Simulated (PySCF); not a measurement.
**One shape, several levels: Si2H6 (disilane)**

We compute a comparison of 6 runs (BLYP/aug-cc-pVDZ, M06-L/aug-cc-pVDZ, PBE/aug-cc-pVDZ, SVWN5/aug-cc-pVDZ, revPBE/aug-cc-pVDZ, wB97X/aug-cc-pVDZ) of Si2H6 (disilane). Input form: a Python script.

The results are computed with PySCF 2.14.0.

## (1) Starting point

The species is Si2H6 (8 atoms), meant as a singlet with charge 0. As SMILES, `[SiH3][SiH3]`. The shape is that of a PBE0-D4/def2-TZVP optimisation.

Bond lengths: Si1–Si2 2.338 Å, Si1–H3 1.488 Å, Si1–H4 1.488 Å, Si1–H5 1.488 Å, Si2–H6 1.488 Å, Si2–H7 1.488 Å, Si2–H8 1.488 Å. Some angles: Si1–Si2–H6 110.3°, Si1–Si2–H7 110.3°, Si1–Si2–H8 110.3°, Si2–Si1–H3 110.3°, Si2–Si1–H4 110.3°, Si2–Si1–H5 110.3°, H6–Si2–H7 108.7°, H6–Si2–H8 108.7°, H7–Si2–H8 108.7°, H3–Si1–H4 108.7°.

## (2) A single-point energy at BLYP/aug-cc-pVDZ (run 1)

input.xyz

```xyz
8
H6Si2
Si    -0.340500     0.490200    -1.004900
Si     0.363500    -0.504400     0.991000
H      0.833900     0.948200    -1.794900
H     -1.112900    -0.483900    -1.821900
H     -1.208000     1.664100    -0.717900
H      1.139000     0.468600     1.806300
H      1.228100    -1.680500     0.704000
H     -0.811000    -0.959200     1.782600
```

input.py

```python
from pyscf import gto, dft

system = gto.Mole()
system.atom = 'input.xyz'
system.max_memory = 1860
system.charge = 0
system.verbose = 3
system.basis = 'aug-cc-pvdz'
system.build()

myscf = dft.RKS(system)
myscf.xc = 'blyp'
myscf.conv_tol = 1e-10
myscf.grids.level = 5
myscf.kernel()
if not myscf.converged:
    myscf = myscf.newton().run(myscf.mo_coeff, myscf.mo_occ)

energy = myscf.e_tot
print('E = %.10f Eh' % energy)
```

Run with:

```sh
$ OMP_NUM_THREADS=1 python input.py
```

Standard output:

```text
converged SCF energy = -582.538240711142
E = -582.5382407111 Eh
```

Wall time 55 s (1 thread of Intel Xeon at 2.50GHz (Skylake/Cascade Lake), shared host); peak memory 0.55 GiB.

## (3) A single-point energy at M06-L/aug-cc-pVDZ (run 2)

calc.py

```python
# [SiH3][SiH3]
from pyscf import gto, dft

molecule = gto.M(
    atom='''
Si  -0.340500   0.490200  -1.004900
Si   0.363500  -0.504400   0.991000
H    0.833900   0.948200  -1.794900
H   -1.112900  -0.483900  -1.821900
H   -1.208000   1.664100  -0.717900
H    1.139000   0.468600   1.806300
H    1.228100  -1.680500   0.704000
H   -0.811000  -0.959200   1.782600
''',
    charge=0,
    max_memory=1860,
    basis='aug-cc-pvdz',
    verbose=3,
)

mf = dft.RKS(molecule, xc='m06-l')
mf.conv_tol = 1e-10
mf.grids.level = 5
mf.kernel()
if not mf.converged:
    mf = mf.newton().run(mf.mo_coeff, mf.mo_occ)

etot = mf.e_tot
print('E = %.10f Eh' % etot)
```

Run with:

```sh
$ OMP_NUM_THREADS=1 python calc.py
```

Standard output:

```text
converged SCF energy = -582.571547270056
E = -582.5715472701 Eh
```

Wall time 89 s (1 thread of Intel Xeon at 2.50GHz (Skylake/Cascade Lake), shared host); peak memory 0.61 GiB.

Run 3 isn't shown in full; the table further down has it.

## (4) A single-point energy at SVWN5/aug-cc-pVDZ (run 4)

input.py

```python
from pyscf import gto, dft

mol = gto.M(
    atom='''
Si  -0.340500   0.490200  -1.004900
Si   0.363500  -0.504400   0.991000
H    0.833900   0.948200  -1.794900
H   -1.112900  -0.483900  -1.821900
H   -1.208000   1.664100  -0.717900
H    1.139000   0.468600   1.806300
H    1.228100  -1.680500   0.704000
H   -0.811000  -0.959200   1.782600
''',
    verbose=3,
    basis='aug-cc-pvdz',
    max_memory=1860,
    charge=0,
)

myscf = dft.RKS(mol)
myscf.xc = 'svwn'
myscf.grids.level = 5
myscf.conv_tol = 1e-10
myscf.kernel()
if not myscf.converged:
    myscf = myscf.newton().run(myscf.mo_coeff, myscf.mo_occ)

e_tot = myscf.e_tot
print(f'total energy: {e_tot:.8f} hartree')
```

Run with:

```sh
$ OMP_NUM_THREADS=1 python input.py
```

Standard output:

```text
converged SCF energy = -580.177865471651
total energy: -580.17786547 hartree
```

Run time: 23 s. Hardware: 1 thread of Intel Xeon at 2.50GHz (Skylake/Cascade Lake), shared host; peak memory 0.38 GiB.

Run 5 isn't shown in full; the table further down has it.

## (5) A single-point energy at wB97X/aug-cc-pVDZ (run 6)

mol.xyz

```xyz
8

Si    -0.340500     0.490200    -1.004900
Si     0.363500    -0.504400     0.991000
H      0.833900     0.948200    -1.794900
H     -1.112900    -0.483900    -1.821900
H     -1.208000     1.664100    -0.717900
H      1.139000     0.468600     1.806300
H      1.228100    -1.680500     0.704000
H     -0.811000    -0.959200     1.782600
```

run.py

```python
from pyscf import gto, dft

mol = gto.M(
    atom='mol.xyz',
    verbose=4,
    max_memory=1860,
    spin=0,
    basis='aug-cc-pvdz',
)

ks = dft.RKS(mol, xc='wb97x')
ks.conv_tol = 1e-10
ks.grids.level = 5
ks.kernel()
if not ks.converged:
    ks = ks.newton().run(ks.mo_coeff, ks.mo_occ)

energy = ks.e_tot
print(f'total energy: {energy:.8f} hartree')
```

Run with:

```sh
$ OMP_NUM_THREADS=1 python run.py
```

Standard output:

```text
PySCF version 2.14.0

[... 71 lines left out ...]
converged SCF energy = -582.556592003111
total energy: -582.55659200 hartree
```

Wall time 94 s (1 thread of Intel Xeon at 2.50GHz (Skylake/Cascade Lake), shared host); peak memory 0.55 GiB.

## (6) Overview of the runs

| run | level | energy (Eh) | dipole moment (D) | HOMO energy (eV) | LUMO energy (eV) | wall time |
| --- | --- | --- | --- | --- | --- | --- |
| 1 | BLYP/aug-cc-pVDZ | -582.538241 | 0.00 | -7.15 | -0.63 | 55 s |
| 2 | M06-L/aug-cc-pVDZ | -582.571547 | 0.00 | -7.39 | 0.02 | 89 s |
| 3 | PBE/aug-cc-pVDZ | -582.247568 | 0.00 | -7.28 | -0.63 | 54 s |
| 4 | SVWN5/aug-cc-pVDZ | -580.177865 | 0.00 | -7.34 | -0.72 | 23 s |
| 5 | revPBE/aug-cc-pVDZ | -582.445645 | 0.00 | -7.25 | -0.62 | 56 s |
| 6 | wB97X/aug-cc-pVDZ | -582.556592 | 0.00 | -10.67 | 1.18 | 94 s |

## (7) What came out

| quantity | value |
| --- | --- |
| run 6: total energy | -582.55659 Eh |
| run 6: dipole moment | 0.00 D |
| run 6: HOMO energy | -10.67 eV |
| run 6: LUMO energy | 1.18 eV |
| run 6: HOMO–LUMO gap | 11.85 eV |

In words: The HOMO–LUMO gap runs from 6.52 eV (BLYP/aug-cc-pVDZ) to 11.85 eV (wB97X/aug-cc-pVDZ). Totals of different functionals can't be ranked against each other. All runs together took 6.2 min, the longest 94 s.
